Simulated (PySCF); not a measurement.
**SN at other levels of theory**

What do other methods print for SN?

Computed with PySCF 2.14.0. Level: each script names its method and basis.

1 further run of the same task is left out (it didn't finish).

**1. Starting geometry**

SN: 2 atoms, charge 0, spin multiplicity 2.

Bond lengths: S1–N2 1.328 Å.

**2. The base run**

Contents of input.py:

```python
from pyscf import gto, scf
from pyscf.geomopt.geometric_solver import optimize

mol = gto.M(
    atom='S 0 0 0; N 0 0 1.328',
    basis='minao',
    charge=0,
    spin=1,
    verbose=4,
)
mf = scf.UHF(mol)
mf.kernel()
mol_eq = optimize(mf, maxsteps=30)
print('optimised geometry (angstrom)')
print(mol_eq.tostring('raw'))
print('orbital energies (hartree):', [e[max(0, n-3):n+3].round(4) for e, n in zip(mf.mo_energy, mol.nelec)])
```

The run is started by

```
> OMP_NUM_THREADS=1 python input.py
```

What it wrote:

```text
PySCF version 2.14.0

[INPUT] verbose = 4
[INPUT] num. atoms = 2
[INPUT] num. electrons = 23
[INPUT] charge = 0
[INPUT] spin (= nelec alpha-beta = 2S) = 1
[INPUT] symmetry False subgroup None
[INPUT] Mole.unit = angstrom
[INPUT] Symbol           X                Y                Z      unit          X                Y                Z       unit  Magmom
[INPUT]  1 S      0.000000000000   0.000000000000   0.000000000000 AA    0.000000000000   0.000000000000   0.000000000000 Bohr   0.0
[INPUT]  2 N      0.000000000000   0.000000000000   1.328000000000 AA    0.000000000000   0.000000000000   2.509556293422 Bohr   0.0

nuclear repulsion = 44.6294033306024
number of shells = 4
number of NR pGTOs = 67
number of NR cGTOs = 14
basis = minao
ecp = {}

******** <class 'pyscf.scf.uhf.UHF'> ********
method = UHF
initial guess = minao
damping factor = 0
level_shift factor = 0
DIIS = <class 'pyscf.scf.diis.CDIIS'>
diis_start_cycle = 1
diis_space = 8
diis_damp = 0
SCF conv_tol = 1e-09
SCF conv_tol_grad = None
SCF max_cycles = 50
direct_scf = True
direct_scf_tol = 1e-13
number electrons alpha = 12  beta = 11
Set gradient conv threshold to 3.16228e-05
init E= -452.409234147268

[... the frontier-level lines of each cycle are left out ...]

cycle= 1 E= -451.611618043558  delta_E= 0.798  |g|= 0.156  |ddm|= 1.94
cycle= 2 E= -451.630802458215  delta_E= -0.0192  |g|= 0.105  |ddm|= 0.353
cycle= 3 E= -451.637539492098  delta_E= -0.00674  |g|= 0.0256  |ddm|= 0.152
cycle= 4 E= -451.638774215688  delta_E= -0.00123  |g|= 0.00929  |ddm|= 0.0936
cycle= 5 E= -451.639073136071  delta_E= -0.000299  |g|= 0.00573  |ddm|= 0.0406
cycle= 6 E= -451.639267358234  delta_E= -0.000194  |g|= 0.00419  |ddm|= 0.0318
cycle= 7 E= -451.639465284163  delta_E= -0.000198  |g|= 0.00266  |ddm|= 0.0491
cycle= 8 E= -451.639580027945  delta_E= -0.000115  |g|= 0.00057  |ddm|= 0.0607
cycle= 9 E= -451.639581907326  delta_E= -1.88e-06  |g|= 0.000155  |ddm|= 0.00675
cycle= 10 E= -451.639582020292  delta_E= -1.13e-07  |g|= 2.44e-05  |ddm|= 0.00182
cycle= 11 E= -451.639582021117  delta_E= -8.25e-10  |g|= 9.91e-06  |ddm|= 0.000105
Extra cycle  E= -451.639582021222  delta_E= -1.05e-10  |g|= 4.9e-06  |ddm|= 2.6e-05
converged SCF energy = -451.639582021222  <S^2> = 0.77857564  2S+1 = 2.0283744
Create scanner for <class 'pyscf.grad.uhf.Gradients'>
Create scanner for <class 'pyscf.scf.uhf.UHF'>
input.py

Current date and time:

#|     Arguments passed to driver run_optimizer():      |#
logIni                    <dir>
maxiter                   30
----------------------------------------------------------
Custom engine selected.
Bonds will be generated from interatomic distances less than 1.20 times sum of covalent radii
6 internal coordinates being used (instead of 6 Cartesians)
Internal coordinate system (atoms numbered from 1):
Distance 1-2
Translation-X 1-2
Translation-Y 1-2
Translation-Z 1-2
Rotation-A 1-2
Rotation-B 1-2
Rotation-C 1-2
> ===== Optimization Info: ====
> Job type: Energy minimization
> Maximum number of optimization cycles: 30
> Initial / maximum trust radius (Angstrom): 0.100 / 0.300
> Convergence Criteria:
> Will converge when all 5 criteria are reached:
>  |Delta-E| < 1.00e-06
>  RMS-Grad  < 3.00e-04
>  Max-Grad  < 4.50e-04
>  RMS-Disp  < 1.20e-03
>  Max-Disp  < 1.80e-03
> === End Optimization Info ===

Geometry optimization cycle 1
Cartesian coordinates (Angstrom)
 Atom        New coordinates             dX        dY        dZ
   S   0.000000   0.000000   0.000000    0.000000  0.000000  0.000000
   N   0.000000   0.000000   1.328000    0.000000  0.000000  0.000000

WARN: Mole.unit (angstrom) is changed to Bohr

New geometry
   1 S      0.000000000000   0.000000000000   0.000000000000 AA    0.000000000000   0.000000000000   0.000000000000 Bohr
   2 N      0.000000000000   0.000000000000   1.328000000000 AA    0.000000000000   0.000000000000   2.509556293422 Bohr

******** <class 'pyscf.scf.hf.UHF_Scanner'> ********
method = UHF_Scanner
initial guess = minao
damping factor = 0
level_shift factor = 0
DIIS = <class 'pyscf.scf.diis.CDIIS'>
diis_start_cycle = 1
diis_space = 8
diis_damp = 0
SCF conv_tol = 1e-09
SCF conv_tol_grad = None
SCF max_cycles = 50
direct_scf = True
direct_scf_tol = 1e-13
number electrons alpha = 12  beta = 11
Set gradient conv threshold to 3.16228e-05
init E= -451.639582021222
cycle= 1 E= -451.639582021255  delta_E= -3.28e-11  |g|= 2.9e-06  |ddm|= 1.28e-05
Extra cycle  E= -451.639582021266  delta_E= -1.15e-11  |g|= 1.66e-06  |ddm|= 7.64e-06
converged SCF energy = -451.639582021266  <S^2> = 0.77857489  2S+1 = 2.0283736

******** <class 'pyscf.grad.rhf.Gradients_Scanner'> for <class 'pyscf.scf.hf.UHF_Scanner'> ********
unit = Eh/Bohr
--------------- UHF_Scanner gradients ---------------
         x                y                z
0 S     0.0000000000    -0.0000000000     0.6721748747
1 N    -0.0000000000     0.0000000000    -0.6721748747
----------------------------------------------
cycle 1: E = -451.639582021  dE = -451.64  norm(grad) = 0.950599
Step    0 : Gradient = 6.722e-01/6.722e-01 (rms/max) Energy = -451.6395820213
Hessian Eigenvalues: 5.00000e-02 5.00000e-02 5.00000e-02 ... 5.00000e-02 5.00000e-02 1.80038e+00

Geometry optimization cycle 2
Cartesian coordinates (Angstrom)
 Atom        New coordinates             dX        dY        dZ
   S  -0.000000   0.000000  -0.098785   -0.000000  0.000000 -0.098785
   N   0.000000  -0.000000   1.426785    0.000000 -0.000000  0.098785
New geometry
   1 S     -0.000000000000   0.000000000000  -0.098784749299 AA   -0.000000000000   0.000000000000  -0.186676121458 Bohr
   2 N      0.000000000000  -0.000000000000   1.426784749299 AA    0.000000000000  -0.000000000000   2.696232414881 Bohr

******** <class 'pyscf.scf.hf.UHF_Scanner'> ********
method = UHF_Scanner
initial guess = minao
damping factor = 0
level_shift factor = 0
DIIS = <class 'pyscf.scf.diis.CDIIS'>
diis_start_cycle = 1
diis_space = 8
diis_damp = 0
SCF conv_tol = 1e-09
SCF conv_tol_grad = None
SCF max_cycles = 50
direct_scf = True
direct_scf_tol = 1e-13
number electrons alpha = 12  beta = 11
Set gradient conv threshold to 3.16228e-05
init E= -451.79060942332
cycle= 1 E= -451.776737536242  delta_E= 0.0139  |g|= 0.0978  |ddm|= 0.382
cycle= 2 E= -451.781098705925  delta_E= -0.00436  |g|= 0.0782  |ddm|= 0.258
cycle= 3 E= -451.785958981586  delta_E= -0.00486  |g|= 0.0168  |ddm|= 0.109
cycle= 4 E= -451.787056950677  delta_E= -0.0011  |g|= 0.0173  |ddm|= 0.0488
cycle= 5 E= -451.782463137182  delta_E= 0.00459  |g|= 0.0148  |ddm|= 0.228
cycle= 6 E= -451.779989427978  delta_E= 0.00247  |g|= 0.0105  |ddm|= 0.245
cycle= 7 E= -451.780076267307  delta_E= -8.68e-05  |g|= 0.00898  |ddm|= 0.111
cycle= 8 E= -451.780150544764  delta_E= -7.43e-05  |g|= 0.0114  |ddm|= 0.0518
cycle= 9 E= -451.780324290824  delta_E= -0.000174  |g|= 0.00545  |ddm|= 0.106
cycle= 10 E= -451.780350190696  delta_E= -2.59e-05  |g|= 0.000735  |ddm|= 0.021
cycle= 11 E= -451.780351014052  delta_E= -8.23e-07  |g|= 0.000318  |ddm|= 0.0107
cycle= 12 E= -451.78035123957  delta_E= -2.26e-07  |g|= 5.3e-05  |ddm|= 0.00272
cycle= 13 E= -451.780351222043  delta_E= 1.75e-08  |g|= 2.51e-05  |ddm|= 0.00176
cycle= 14 E= -451.780351220172  delta_E= 1.87e-09  |g|= 2.27e-05  |ddm|= 0.00012
cycle= 15 E= -451.780351222994  delta_E= -2.82e-09  |g|= 2.19e-05  |ddm|= 0.000188
cycle= 16 E= -451.780351213052  delta_E= 9.94e-09  |g|= 1.16e-05  |ddm|= 0.000686
cycle= 17 E= -451.780351187067  delta_E= 2.6e-08  |g|= 2.34e-06  |ddm|= 0.00306
cycle= 18 E= -451.780351185807  delta_E= 1.26e-09  |g|= 4.77e-07  |ddm|= 0.000736
cycle= 19 E= -451.780351185776  delta_E= 3.12e-11  |g|= 2.05e-07  |ddm|= 0.000214
Extra cycle  E= -451.780351185776  delta_E= -1.14e-13  |g|= 1.74e-07  |ddm|= 5.29e-07
converged SCF energy = -451.780351185776  <S^2> = 0.86575445  2S+1 = 2.1125856

******** <class 'pyscf.grad.rhf.Gradients_Scanner'> for <class 'pyscf.scf.hf.UHF_Scanner'> ********
unit = Eh/Bohr
--------------- UHF_Scanner gradients ---------------
         x                y                z
0 S     0.0000000000    -0.0000000000     0.1813158308
1 N    -0.0000000000     0.0000000000    -0.1813158308
----------------------------------------------
cycle 2: E = -451.780351186  dE = -0.140769  norm(grad) = 0.256419
Step    1 : Displace = 9.878e-02/9.878e-02 (rms/max) Trust = 1.000e-01 (=) Grad = 1.813e-01/1.813e-01 (rms/max) E (change) = -451.7803511858 (-1.408e-01) Quality = 1.122
Hessian Eigenvalues: 5.00000e-02 5.00000e-02 5.00000e-02 ... 5.00000e-02 5.00000e-02 1.31473e+00

Geometry optimization cycle 3
Cartesian coordinates (Angstrom)
 Atom        New coordinates             dX        dY        dZ
   S  -0.000000   0.000000  -0.135274   -0.000000  0.000000 -0.036490
   N   0.000000  -0.000000   1.463274    0.000000 -0.000000  0.036490
New geometry
   1 S     -0.000000000000   0.000000000000  -0.135274326330 AA   -0.000000000000   0.000000000000  -0.255631428450 Bohr
   2 N      0.000000000000  -0.000000000000   1.463274326331 AA    0.000000000000  -0.000000000000   2.765187721872 Bohr

******** <class 'pyscf.scf.hf.UHF_Scanner'> ********
method = UHF_Scanner
initial guess = minao
damping factor = 0
level_shift factor = 0
DIIS = <class 'pyscf.scf.diis.CDIIS'>
diis_start_cycle = 1
diis_space = 8
diis_damp = 0
SCF conv_tol = 1e-09
SCF conv_tol_grad = None
SCF max_cycles = 50
direct_scf = True
direct_scf_tol = 1e-13
number electrons alpha = 12  beta = 11
Set gradient conv threshold to 3.16228e-05
init E= -451.776248798831
cycle= 1 E= -451.79767957411  delta_E= -0.0214  |g|= 0.026  |ddm|= 0.106
cycle= 2 E= -451.798165371695  delta_E= -0.000486  |g|= 0.0215  |ddm|= 0.0702
cycle= 3 E= -451.798617286966  delta_E= -0.000452  |g|= 0.00861  |ddm|= 0.0305
cycle= 4 E= -451.798701802977  delta_E= -8.45e-05  |g|= 0.00867  |ddm|= 0.00725
cycle= 5 E= -451.797612813934  delta_E= 0.00109  |g|= 0.00719  |ddm|= 0.104
cycle= 6 E= -451.797073594372  delta_E= 0.000539  |g|= 0.0035  |ddm|= 0.109
cycle= 7 E= -451.797098115858  delta_E= -2.45e-05  |g|= 0.00446  |ddm|= 0.094
cycle= 8 E= -451.797257096877  delta_E= -0.000159  |g|= 0.00478  |ddm|= 0.13
cycle= 9 E= -451.797096900449  delta_E= 0.00016  |g|= 0.00252  |ddm|= 0.117
cycle= 10 E= -451.797061862458  delta_E= 3.5e-05  |g|= 0.00013  |ddm|= 0.0343
cycle= 11 E= -451.7970630039  delta_E= -1.14e-06  |g|= 0.000506  |ddm|= 0.00523
cycle= 12 E= -451.797061782218  delta_E= 1.22e-06  |g|= 3.94e-05  |ddm|= 0.00762
cycle= 13 E= -451.797061774774  delta_E= 7.44e-09  |g|= 2.12e-05  |ddm|= 0.000402
cycle= 14 E= -451.797061774609  delta_E= 1.65e-10  |g|= 1.22e-05  |ddm|= 0.000281
Extra cycle  E= -451.797061774768  delta_E= -1.59e-10  |g|= 9.73e-06  |ddm|= 3.15e-05
converged SCF energy = -451.797061774768  <S^2> = 0.778438  2S+1 = 2.0282386

******** <class 'pyscf.grad.rhf.Gradients_Scanner'> for <class 'pyscf.scf.hf.UHF_Scanner'> ********
unit = Eh/Bohr
--------------- UHF_Scanner gradients ---------------
         x                y                z
0 S     0.0000000000    -0.0000000000     0.0725004724
1 N    -0.0000000000     0.0000000000    -0.0725004724
----------------------------------------------
cycle 3: E = -451.797061775  dE = -0.0167106  norm(grad) = 0.102531
Step    2 : Displace = 3.649e-02/3.649e-02 (rms/max) Trust = 1.414e-01 (+) Grad = 7.250e-02/7.250e-02 (rms/max) E (change) = -451.7970617748 (-1.671e-02) Quality = 1.337
Hessian Eigenvalues: 5.00000e-02 5.00000e-02 5.00000e-02 ... 5.00000e-02 5.00000e-02 7.89028e-01

Geometry optimization cycle 4
Cartesian coordinates (Angstrom)
 Atom        New coordinates             dX        dY        dZ
   S  -0.000000   0.000000  -0.159586   -0.000000  0.000000 -0.024312
   N   0.000000  -0.000000   1.487586    0.000000 -0.000000  0.024312
New geometry
   1 S     -0.000000000000   0.000000000000  -0.159586258099 AA   -0.000000000001   0.000000000000  -0.301574321051 Bohr
   2 N      0.000000000000  -0.000000000000   1.487586258099 AA    0.000000000001  -0.000000000000   2.811130614474 Bohr

******** <class 'pyscf.scf.hf.UHF_Scanner'> ********
method = UHF_Scanner
initial guess = minao
damping factor = 0
level_shift factor = 0
DIIS = <class 'pyscf.scf.diis.CDIIS'>
diis_start_cycle = 1
diis_space = 8
diis_damp = 0
SCF conv_tol = 1e-09
SCF conv_tol_grad = None
SCF max_cycles = 50
direct_scf = True
direct_scf_tol = 1e-13
number electrons alpha = 12  beta = 11
Set gradient conv threshold to 3.16228e-05
init E= -451.784084908225
cycle= 1 E= -451.801122241262  delta_E= -0.017  |g|= 0.0162  |ddm|= 0.0643
cycle= 2 E= -451.801212976316  delta_E= -9.07e-05  |g|= 0.0144  |ddm|= 0.0447
cycle= 3 E= -451.801396862552  delta_E= -0.000184  |g|= 0.00348  |d
[...]
 S  -0.000000   0.000000  -0.170507   -0.000000 -0.000000 -0.010921
   N   0.000000  -0.000000   1.498507    0.000000  0.000000  0.010921
New geometry
   1 S     -0.000000000000   0.000000000000  -0.170507123788 AA   -0.000000000001   0.000000000000  -0.322211766247 Bohr
   2 N      0.000000000000  -0.000000000000   1.498507123789 AA    0.000000000001  -0.000000000000   2.831768059670 Bohr

******** <class 'pyscf.scf.hf.UHF_Scanner'> ********
method = UHF_Scanner
initial guess = minao
damping factor = 0
level_shift factor = 0
DIIS = <class 'pyscf.scf.diis.CDIIS'>
diis_start_cycle = 1
diis_space = 8
diis_damp = 0
SCF conv_tol = 1e-09
SCF conv_tol_grad = None
SCF max_cycles = 50
direct_scf = True
direct_scf_tol = 1e-13
number electrons alpha = 12  beta = 11
Set gradient conv threshold to 3.16228e-05
init E= -451.793526226075
cycle= 1 E= -451.801824643177  delta_E= -0.0083  |g|= 0.00661  |ddm|= 0.0272
cycle= 2 E= -451.801839023757  delta_E= -1.44e-05  |g|= 0.00591  |ddm|= 0.0184
cycle= 3 E= -451.801870470295  delta_E= -3.14e-05  |g|= 0.0014  |ddm|= 0.00855
cycle= 4 E= -451.80188112617  delta_E= -1.07e-05  |g|= 0.00152  |ddm|= 0.00546
cycle= 5 E= -451.801869019658  delta_E= 1.21e-05  |g|= 0.00109  |ddm|= 0.00737
cycle= 6 E= -451.801863862469  delta_E= 5.16e-06  |g|= 0.000397  |ddm|= 0.0119
cycle= 7 E= -451.801864505122  delta_E= -6.43e-07  |g|= 0.000193  |ddm|= 0.00269
cycle= 8 E= -451.801864700582  delta_E= -1.95e-07  |g|= 4.63e-05  |ddm|= 0.00182
cycle= 9 E= -451.80186470722  delta_E= -6.64e-09  |g|= 1.24e-05  |ddm|= 0.000399
cycle= 10 E= -451.801864707434  delta_E= -2.14e-10  |g|= 5.72e-06  |ddm|= 6.11e-05
Extra cycle  E= -451.801864707511  delta_E= -7.66e-11  |g|= 4.21e-06  |ddm|= 1.61e-05
converged SCF energy = -451.801864707511  <S^2> = 0.76983178  2S+1 = 2.0197344

******** <class 'pyscf.grad.rhf.Gradients_Scanner'> for <class 'pyscf.scf.hf.UHF_Scanner'> ********
unit = Eh/Bohr
--------------- UHF_Scanner gradients ---------------
         x                y                z
0 S     0.0000000000    -0.0000000000     0.0036470631
1 N    -0.0000000000     0.0000000000    -0.0036470631
----------------------------------------------
cycle 5: E = -451.801864708  dE = -0.000531998  norm(grad) = 0.00515773
Step    4 : Displace = 1.092e-02/1.092e-02 (rms/max) Trust = 2.828e-01 (+) Grad = 3.647e-03/3.647e-03 (rms/max) E (change) = -451.8018647075 (-5.320e-04) Quality = 1.147
Hessian Eigenvalues: 5.00000e-02 5.00000e-02 5.00000e-02 ... 5.00000e-02 5.00000e-02 4.56098e-01

Geometry optimization cycle 6
Cartesian coordinates (Angstrom)
 Atom        New coordinates             dX        dY        dZ
   S  -0.000000   0.000000  -0.172623    0.000000  0.000000 -0.002116
   N   0.000000  -0.000000   1.500623   -0.000000 -0.000000  0.002116
New geometry
   1 S     -0.000000000000   0.000000000000  -0.172622833151 AA   -0.000000000001   0.000000000000  -0.326209877503 Bohr
   2 N      0.000000000000  -0.000000000000   1.500622833152 AA    0.000000000001  -0.000000000000   2.835766170927 Bohr

******** <class 'pyscf.scf.hf.UHF_Scanner'> ********
method = UHF_Scanner
initial guess = minao
damping factor = 0
level_shift factor = 0
DIIS = <class 'pyscf.scf.diis.CDIIS'>
diis_start_cycle = 1
diis_space = 8
diis_damp = 0
SCF conv_tol = 1e-09
SCF conv_tol_grad = None
SCF max_cycles = 50
direct_scf = True
direct_scf_tol = 1e-13
number electrons alpha = 12  beta = 11
Set gradient conv threshold to 3.16228e-05
init E= -451.80020738433
cycle= 1 E= -451.801878746434  delta_E= -0.00167  |g|= 0.00122  |ddm|= 0.00514
cycle= 2 E= -451.801879253017  delta_E= -5.07e-07  |g|= 0.00109  |ddm|= 0.0034
cycle= 3 E= -451.80188032192  delta_E= -1.07e-06  |g|= 0.00026  |ddm|= 0.00158
cycle= 4 E= -451.801880735972  delta_E= -4.14e-07  |g|= 0.000283  |ddm|= 0.00116
cycle= 5 E= -451.801880344408  delta_E= 3.92e-07  |g|= 0.000204  |ddm|= 0.00126
cycle= 6 E= -451.801880143924  delta_E= 2e-07  |g|= 7.24e-05  |ddm|= 0.00219
cycle= 7 E= -451.801880164194  delta_E= -2.03e-08  |g|= 3.52e-05  |ddm|= 0.000526
cycle= 8 E= -451.801880170304  delta_E= -6.11e-09  |g|= 6.99e-06  |ddm|= 0.000316
cycle= 9 E= -451.801880170505  delta_E= -2.01e-10  |g|= 1.77e-06  |ddm|= 5.65e-05
Extra cycle  E= -451.801880170513  delta_E= -7.96e-12  |g|= 1.34e-06  |ddm|= 4.99e-06
converged SCF energy = -451.801880170513  <S^2> = 0.76960127  2S+1 = 2.0195061

******** <class 'pyscf.grad.rhf.Gradients_Scanner'> for <class 'pyscf.scf.hf.UHF_Scanner'> ********
unit = Eh/Bohr
--------------- UHF_Scanner gradients ---------------
         x                y                z
0 S    -0.0000000000     0.0000000000     0.0002321607
1 N     0.0000000000    -0.0000000000    -0.0002321607
----------------------------------------------
cycle 6: E = -451.801880171  dE = -1.5463e-05  norm(grad) = 0.000328325
Step    5 : Displace = 2.116e-03/2.116e-03 (rms/max) Trust = 3.000e-01 (+) Grad = 2.322e-04/2.322e-04 (rms/max) E (change) = -451.8018801705 (-1.546e-05) Quality = 1.060
Hessian Eigenvalues: 5.00000e-02 5.00000e-02 5.00000e-02 ... 5.00000e-02 5.00000e-02 4.27064e-01

Geometry optimization cycle 7
Cartesian coordinates (Angstrom)
 Atom        New coordinates             dX        dY        dZ
   S  -0.000000   0.000000  -0.172767    0.000000 -0.000000 -0.000144
   N   0.000000  -0.000000   1.500767   -0.000000  0.000000  0.000144
New geometry
   1 S     -0.000000000000   0.000000000000  -0.172766668765 AA   -0.000000000001   0.000000000000  -0.326481687420 Bohr
   2 N      0.000000000000  -0.000000000000   1.500766668766 AA    0.000000000001  -0.000000000000   2.836037980844 Bohr

******** <class 'pyscf.scf.hf.UHF_Scanner'> ********
method = UHF_Scanner
initial guess = minao
damping factor = 0
level_shift factor = 0
DIIS = <class 'pyscf.scf.diis.CDIIS'>
diis_start_cycle = 1
diis_space = 8
diis_damp = 0
SCF conv_tol = 1e-09
SCF conv_tol_grad = None
SCF max_cycles = 50
direct_scf = True
direct_scf_tol = 1e-13
number electrons alpha = 12  beta = 11
Set gradient conv threshold to 3.16228e-05
init E= -451.801765686842
cycle= 1 E= -451.80188022786  delta_E= -0.000115  |g|= 8.24e-05  |ddm|= 0.000349
cycle= 2 E= -451.801880230211  delta_E= -2.35e-09  |g|= 7.33e-05  |ddm|= 0.00023
cycle= 3 E= -451.801880235089  delta_E= -4.88e-09  |g|= 1.76e-05  |ddm|= 0.000107
cycle= 4 E= -451.80188023703  delta_E= -1.94e-09  |g|= 1.92e-05  |ddm|= 7.96e-05
cycle= 5 E= -451.801880235231  delta_E= 1.8e-09  |g|= 1.39e-05  |ddm|= 8.49e-05
cycle= 6 E= -451.80188023431  delta_E= 9.21e-10  |g|= 4.98e-06  |ddm|= 0.000147
Extra cycle  E= -451.801880234378  delta_E= -6.82e-11  |g|= 3.84e-06  |ddm|= 1.38e-05
converged SCF energy = -451.801880234378  <S^2> = 0.76959067  2S+1 = 2.0194957

******** <class 'pyscf.grad.rhf.Gradients_Scanner'> for <class 'pyscf.scf.hf.UHF_Scanner'> ********
unit = Eh/Bohr
--------------- UHF_Scanner gradients ---------------
         x                y                z
0 S    -0.0000000000    -0.0000000000     0.0000022896
1 N     0.0000000000     0.0000000000    -0.0000022896
----------------------------------------------
cycle 7: E = -451.801880234  dE = -6.38648e-08  norm(grad) = 3.23804e-06
Step    6 : Displace = 1.438e-04/1.438e-04 (rms/max) Trust = 3.000e-01 (=) Grad = 2.290e-06/2.290e-06 (rms/max) E (change) = -451.8018802344 (-6.386e-08) Quality = 1.012
Hessian Eigenvalues: 5.00000e-02 5.00000e-02 5.00000e-02 ... 5.00000e-02 5.00000e-02 4.27064e-01
Converged! =D

    #| If this code has benefited your research, please support us by citing: |#
    #| Wang, L.-P.; Song, C.C. (2016) "Geometry optimization made simple with |#
    #| translation and rotation coordinates", J. Chem, Phys. 144, 214108.     |#
    #|                                     |#
optimised geometry (angstrom)
S          -0.00000000        0.00000000       -0.17276667
N           0.00000000       -0.00000000        1.50076667
orbital energies (hartree): [array([-0.6011, -0.5699, -0.374 ,  0.0385,  0.4855]), array([-0.5765, -0.5427, -0.5335,  0.0922,  0.1379,  0.5239])]
```

It took 3.6 s on 1 thread of Intel Xeon Platinum 8375C at 2.90GHz, shared host; peak memory 0.13 GiB.

In short: at the starting geometry E(SCF) = -451.639582 Eh, 11 cycles, ⟨S²⟩ = 0.779, optimised bond 1.674 Å in 7 steps; the optimisation lowers the energy by 4.416 eV.

The steps of the relaxation:

```
step  energy from step 1 (hartree)
   1                      0.000000
   2                     -0.140769
   3                     -0.157480
   4                     -0.161751
   5                     -0.162283
   6                     -0.162298
   7                     -0.162298
```

The bond:

```
 bond  before (Å)  after (Å)  change (Å)
S1–N2       1.328      1.674      +0.346
```

(Continued in part 2 of 4.)
